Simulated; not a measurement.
## How the smallest direct gap on the k points sampled of zinc-blende GaP moves with the method

No measured value is used here.

| level (code) | value (eV) |
|---|---|
| LDA+SOC | 1.58 |
| PBEsol+SOC | 1.72 |
| r²SCAN+SOC | 2.34 |
| PBE0 | 3.42 |
| Hartree–Fock | 9.05 |

At these levels the smallest gap is indirect and lower: LDA+SOC 1.41, PBEsol+SOC 1.44, r²SCAN+SOC 1.82, PBE0 2.91, Hartree–Fock 7.58 eV. Computed values are for a static lattice. Spin–orbit coupling is included only where a level's name says +SOC; with heavier elements it mostly lowers gaps and can invert bands.  Values are at the measured cell. Cutoffs and k meshes differ between the levels. The program's density-functional and Hartree–Fock values are scalar-relativistic unless marked +SOC, with PAW data made under PBE.

The program is a quantum-chemistry and plane-wave code.
